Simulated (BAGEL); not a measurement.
# CH2NOP (SMILES O=C=NP) at HF/STO-3G (density fitting with qzvpp-jkfit)

What is the energy change on altering one bond length of CH2NOP at HF/STO-3G (density fitting with qzvpp-jkfit)? 

The results are computed with BAGEL 1.2.2.

### Step 1. Starting point

CH2NOP has 6 atoms, charge 0, and is taken as a singlet. As SMILES, `O=C=NP`. The shape is that of a PBE0-D4/def2-TZVP optimisation. This is one conformer, not always the lowest.

Bond lengths: O1–C2 1.165 Å, C2–N3 1.198 Å, N3–P4 1.702 Å, P4–H5 1.422 Å, P4–H6 1.422 Å. Angles: O1–C2–N3 175.4°, C2–N3–P4 142.6°, N3–P4–H5 97.2°, N3–P4–H6 97.2°, H5–P4–H6 92.0°.

### Step 2. The energy at HF/STO-3G (density fitting with qzvpp-jkfit)

Contents of hf.json:

```json
{ "bagel": [

{
  "title": "molecule",
  "basis": "sto-3g",
  "df_basis": "qzvpp-jkfit",
  "angstrom": "true",
  "geometry": [
    { "atom": "O", "xyz": [       1.232700,      -2.074000,       1.254800 ] },
    { "atom": "C", "xyz": [       0.766600,      -1.160300,       0.703100 ] },
    { "atom": "N", "xyz": [       0.376900,      -0.185900,       0.124400 ] },
    { "atom": "P", "xyz": [      -1.036600,       0.580400,      -0.432400 ] },
    { "atom": "H", "xyz": [      -0.568100,       0.890800,      -1.738100 ] },
    { "atom": "H", "xyz": [      -0.729500,       1.884900,       0.042000 ] }
  ]
},

{
  "title": "hf"
},

{
  "title": "print",
  "file": "orbitals.molden",
  "orbitals": "true"
}

]}
```

Run with:

```console
BAGEL_NUM_THREADS=1 BAGEL hf.json > hf.out
```

Log:

```text
* using 1 threads per process

  ===============================================================
  ===============================================================

  *** Geometry ***

  { "atom" : "O", "xyz" : [      2.329465,     -3.919292,      2.371228 ] },
  { "atom" : "C", "xyz" : [      1.448664,     -2.192649,      1.328666 ] },
  { "atom" : "N", "xyz" : [      0.712238,     -0.351300,      0.235082 ] },
  { "atom" : "P", "xyz" : [     -1.958890,      1.096797,     -0.817118 ] },
  { "atom" : "H", "xyz" : [     -1.073553,      1.683368,     -3.284533 ] },
  { "atom" : "H", "xyz" : [     -1.378555,      3.561945,      0.079368 ] },

  Number of auxiliary basis functions:      393

  Since a DF basis is specified, we compute 2- and 3-index integrals:
    o Being stored without compression. Storage requirement is 0.002 GB

  Number of basis functions:       26
  Number of electrons      :       38

    * METHOD: MOLECULE                             0.08

  *** RHF ***

  === Nuclear Repulsion ===
   137.5063649138

      * DIIS with orbital gradients will be used.

  === RHF iteration (sto-3g) ===
      0       -502.93875714          0.02170508           0.01
      1       -502.99600357          0.01266224           0.01
      2       -503.01890938          0.00199984           0.01
      3       -503.01965993          0.00062773           0.01
      4       -503.01976909          0.00009136           0.01
      5       -503.01977407          0.00004094           0.01
      6       -503.01977564          0.00001782           0.01
      7       -503.01977600          0.00000355           0.01
      8       -503.01977601          0.00000078           0.01
      9       -503.01977601          0.00000035           0.01
     10       -503.01977601          0.00000018           0.01
     11       -503.01977601          0.00000005           0.01
     12       -503.01977601          0.00000002           0.01
     13       -503.01977601          0.00000001           0.01
    * SCF iteration converged.

    * Permanent dipole moment:
           (    0.627621,    -0.636555,     0.412759) a.u.

    * METHOD: HF                                   0.17

    * METHOD: PRINT                                0.00

  ===============================================================
```

Run time: 0.38 s. Hardware: 1 thread of Arm Neoverse V2, shared host.

### Step 3. The distorted shape

Contents of hf.json:

```json
{ "bagel": [

{
  "title": "molecule",
  "basis": "sto-3g",
  "df_basis": "qzvpp-jkfit",
  "angstrom": true,
  "geometry": [
    { "atom": "O", "xyz": [    1.302624,   -2.211073,    1.337566 ] },
    { "atom": "C", "xyz": [    0.766600,   -1.160300,    0.703100 ] },
    { "atom": "N", "xyz": [    0.376900,   -0.185900,    0.124400 ] },
    { "atom": "P", "xyz": [   -1.036600,    0.580400,   -0.432400 ] },
    { "atom": "H", "xyz": [   -0.568100,    0.890800,   -1.738100 ] },
    { "atom": "H", "xyz": [   -0.729500,    1.884900,    0.042000 ] }
  ]
},
{ "title": "hf" },
{ "title": "print", "file": "orbitals.molden", "orbitals": true }

]}
```

Run with:

```console
BAGEL_NUM_THREADS=1 BAGEL hf.json > hf.out
```

Log:

```text
* using 1 threads per process

  ===============================================================
  ===============================================================

  *** Geometry ***

  { "atom" : "O", "xyz" : [      2.461603,     -4.178322,      2.527633 ] },
  { "atom" : "C", "xyz" : [      1.448664,     -2.192649,      1.328666 ] },
  { "atom" : "N", "xyz" : [      0.712238,     -0.351300,      0.235082 ] },
  { "atom" : "P", "xyz" : [     -1.958890,      1.096797,     -0.817118 ] },
  { "atom" : "H", "xyz" : [     -1.073553,      1.683368,     -3.284533 ] },
  { "atom" : "H", "xyz" : [     -1.378555,      3.561945,      0.079368 ] },

  Number of auxiliary basis functions:      393

  Since a DF basis is specified, we compute 2- and 3-index integrals:
    o Being stored without compression. Storage requirement is 0.002 GB

  Number of basis functions:       26
  Number of electrons      :       38

    * METHOD: MOLECULE                             0.08

  *** RHF ***

  === Nuclear Repulsion ===
   133.0399768298

      * DIIS with orbital gradients will be used.

  === RHF iteration (sto-3g) ===
      0       -502.86267044          0.02683375           0.01
      1       -502.88350806          0.02775340           0.01
      2       -502.98911256          0.00401014           0.01
      3       -502.99171854          0.00119941           0.01
      4       -502.99224177          0.00038601           0.01
      5       -502.99230255          0.00011219           0.01
      6       -502.99231092          0.00002242           0.01
      7       -502.99231127          0.00001291           0.01
      8       -502.99231144          0.00000453           0.01
      9       -502.99231146          0.00000199           0.01
     10       -502.99231146          0.00000129           0.01
     11       -502.99231146          0.00000048           0.01
     12       -502.99231146          0.00000017           0.01
     13       -502.99231146          0.00000006           0.01
     14       -502.99231146          0.00000003           0.01
     15       -502.99231146          0.00000002           0.01
     16       -502.99231146          0.00000001           0.01
     17       -502.99231146          0.00000001           0.01
    * SCF iteration converged.

    * Permanent dipole moment:
           (    0.809163,    -1.001553,     0.632839) a.u.

    * METHOD: HF                                   0.20

    * METHOD: PRINT                                0.00

  ===============================================================
```

Run time: 0.42 s. Hardware: 1 thread of Arm Neoverse V2, shared host.

### Step 4. What came out

At HF/STO-3G (density fitting with qzvpp-jkfit):

```
                                                         quantity          value
                                        first shape: total energy  -503.01978 Eh
                                       first shape: dipole moment         2.50 D
                                         first shape: HOMO energy       -7.37 eV
                                         first shape: LUMO energy        8.49 eV
                                       first shape: HOMO–LUMO gap       15.86 eV
                                    distorted shape: total energy  -502.99231 Eh
                                   distorted shape: dipole moment         3.65 D
                                     distorted shape: HOMO energy       -7.36 eV
                                     distorted shape: LUMO energy        7.49 eV
                                   distorted shape: HOMO–LUMO gap       14.86 eV
energy change with the O1–C2 bond stretched from 1.165 to 1.339 Å       0.747 eV
```

In words: With the O1–C2 bond stretched from 1.165 to 1.339 Å the energy rises by 0.75 eV (72.1 kJ/mol). The first shape isn't relaxed at this level, so the change isn't measured from a minimum. The minimal basis adds a large error of its own.
